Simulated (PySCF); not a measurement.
# One shape, several levels: CF3 (SMILES F[C](F)F)

Aim: a comparison of 6 runs (U-wB97M-V/def2-SVPD, UB3LYP/def2-SVPD, UCAM-B3LYP/def2-SVPD, UPBE/def2-SVPD, UTPSS/def2-SVPD, UCCSD(T)/def2-SVPD) of CF3. The job is set up through a Python script.

The calculation is run with PySCF 2.14.0.

4 further runs of the same task are left out: 4 set aside as unsound or not needed. Runs told in other sessions of the task aren't counted.

## 1. Starting point

CF3 has 4 atoms, charge 0, and is taken as a doublet. SMILES: `F[C](F)F`. One bond was lengthened or shortened from a relaxed shape.

Bond lengths: F1–C2 1.510 Å, C2–F3 1.313 Å, C2–F4 1.313 Å. Angles: F1–C2–F3 111.4°, F1–C2–F4 111.4°, F3–C2–F4 111.4°.

## 2. The energy at U-wB97M-V/def2-SVPD (run 1)

File calc.py:

```python
from pyscf import gto, dft

molecule = gto.M(
    atom='''
F   -1.405656   0.037557   0.348194
C   -0.039500  -0.059500  -0.286700
F    0.658900  -1.044900   0.227300
F    0.608100   1.079500  -0.205900
''',
    spin=1,
    verbose=3,
    basis='def2-svpd',
    max_memory=1860,
)

calc0 = dft.UKS(molecule)
calc0.xc = 'wb97m-v'
calc0.grids.level = 5
calc0.conv_tol = 1e-10
calc0.nlcgrids.level = 1
calc0.kernel()
if not calc0.converged:
    calc0 = calc0.newton().run(calc0.mo_coeff, calc0.mo_occ)

e_tot = calc0.e_tot
print('E = %.10f Eh' % e_tot)
```

Launch:

```bash
$ OMP_NUM_THREADS=1 python calc.py
```

What it wrote:

```text
WARN: HOMO -0.150441803371379 >= LUMO -0.150441803371382

converged SCF energy = -337.224414760864  <S^2> = 0.75176774  2S+1 = 2.001767
E = -337.2244147609 Eh
```

It took 48 s on 1 thread of Intel Xeon 6975P-C (Granite Rapids), shared host; peak memory 0.5 GiB.

## 3. A single-point energy at UB3LYP/def2-SVPD (run 2)

File run.py:

```python
from pyscf import gto, dft

system = gto.M(
    atom='F -1.405656 0.037557 0.348194; C -0.039500 -0.059500 -0.286700; F 0.658900 -1.044900 0.227300; F 0.608100 1.079500 -0.205900',
    max_memory=1860,
    spin=1,
    basis='def2-svpd',
    charge=0,
    verbose=4,
)

ks = dft.UKS(system, xc='b3lyp')
ks.conv_tol = 1e-10
ks.grids.level = 5
ks.kernel()
if not ks.converged:
    ks = ks.newton().run(ks.mo_coeff, ks.mo_occ)

energy = ks.e_tot
print('E = %.10f Eh' % energy)
```

Launch:

```bash
$ OMP_NUM_THREADS=1 python run.py
```

What it wrote:

```text
PySCF version 2.14.0

[... 106 lines left out ...]
converged SCF energy = -337.311105624329  <S^2> = 0.75190267  2S+1 = 2.0019018
E = -337.3111056243 Eh
```

Run time: 14 s. Hardware: 1 thread of Intel Xeon 6975P-C (Granite Rapids), shared host; peak memory 0.45 GiB.

Runs 3 to 4 aren't shown in full; the table further down has their settings and results.

## 4. A single-point energy at UTPSS/def2-SVPD (run 5)

File calc.py:

```python
from pyscf import gto, dft

mol = gto.M(
    atom='''
F     -2.656305     0.070972     0.657991
C     -0.074644    -0.112439    -0.541784
F      1.245141    -1.974575     0.429535
F      1.149142     2.039959    -0.389095
''',
    spin=1,
    max_memory=1860,
    unit='bohr',
    basis='def2-svpd',
    verbose=3,
)

myscf = dft.UKS(mol)
myscf.xc = 'tpss'
myscf.conv_tol = 1e-10
myscf.grids.level = 5
myscf.kernel()
if not myscf.converged:
    myscf = myscf.newton().run(myscf.mo_coeff, myscf.mo_occ)

etot = myscf.e_tot
print(f'total energy: {etot:.8f} hartree')
```

Launch:

```bash
$ OMP_NUM_THREADS=1 python calc.py
```

What it wrote:

```text
WARN: HOMO -0.179275545442998 >= LUMO -0.179275545443

converged SCF energy = -337.343617927958  <S^2> = 0.75187724  2S+1 = 2.0018764
total energy: -337.34361793 hartree
```

Wall time 23 s (1 thread of Intel Xeon 6975P-C (Granite Rapids), shared host); peak memory 0.49 GiB.

## 5. A single-point energy at UCCSD(T)/def2-SVPD (run 6)

File input.py:

```python
from pyscf import gto, scf, cc

mol = gto.M(
    atom=[
    ('F', (-1.405656, 0.037557, 0.348194)),
    ('C', (-0.039500, -0.059500, -0.286700)),
    ('F', (0.658900, -1.044900, 0.227300)),
    ('F', (0.608100, 1.079500, -0.205900)),
],
    max_memory=1860,
    verbose=3,
    spin=1,
    basis='def2-svpd',
)

myscf = scf.UHF(mol)
myscf.conv_tol = 1e-10
myscf.kernel()
if not myscf.converged:
    myscf = myscf.newton().run(myscf.mo_coeff, myscf.mo_occ)

mycc = cc.CCSD(myscf, frozen=4)
mycc.kernel()
e_t = mycc.ccsd_t()
e_tot = mycc.e_tot + e_t
print('E(%s) = %.9f' % ('CCSD(T)', e_tot))
```

Launch:

```bash
$ OMP_NUM_THREADS=1 python input.py
```

What it wrote:

```text
converged SCF energy = -335.851115917698  <S^2> = 0.7548467  2S+1 = 2.0048408
E(UCCSD) = -336.5582098465468  E_corr = -0.7070939288490388
UCCSD(T) correction = -0.0189235255065085
E(CCSD(T)) = -336.577133372
```

Run time: 94 s. Hardware: 1 thread of Intel Xeon 6975P-C (Granite Rapids), shared host; peak memory 2.2 GiB.

## 6. Overview of the runs

| run | level | nlc grid | integration grid | energy (Eh) | dipole moment (D) of the reference | HOMO energy (eV) | LUMO energy (eV) | wall time |
| --- | --- | --- | --- | --- | --- | --- | --- | --- |
| 1 | U-wB97M-V/def2-SVPD | 1 | 5 | -337.224415 | 1.08 | -10.89 | -1.35 | 48 s |
| 2 | UB3LYP/def2-SVPD | – | 5 | -337.311106 | 1.07 | -8.45 | -3.79 | 14 s |
| 3 | UCAM-B3LYP/def2-SVPD | – | 5 | -337.227740 | 1.08 | -10.29 | -2.31 | 18 s |
| 4 | UPBE/def2-SVPD | – | 5 | -336.999771 | 1.02 | -6.84 | -4.44 | 12 s |
| 5 | UTPSS/def2-SVPD | – | 5 | -337.343618 | 1.04 | -7.11 | -4.25 | 23 s |
| 6 | UCCSD(T)/def2-SVPD | – | – | -336.577133 | 1.29 | -13.97 | 1.21 | 94 s |

## 7. Results

```
                                                         quantity          value
                                              run 6: total energy  -336.57713 Eh
                      run 6: dipole moment (Hartree–Fock density)         1.29 D
run 6: HOMO energy (Hartree–Fock orbitals) (highest over α and β)      -13.97 eV
 run 6: LUMO energy (Hartree–Fock orbitals) (lowest over α and β)        1.21 eV
               run 6: correlation energy (4 core orbitals frozen)     -726.0 mEh
                                            run 6: (T) correction     -18.92 mEh
                         run 6: ⟨S²⟩ of the reference determinant          0.755
                                             run 6: T1 diagnostic          0.018
```

**Reading.** Over runs 1, 2, 3, 4, 5 the dipole moment (its size) runs from 1.02 D (UPBE/def2-SVPD) to 1.08 D (UCAM-B3LYP/def2-SVPD). Totals of different functionals can't be ranked against each other. All runs together took 3.5 min, the longest 94 s.
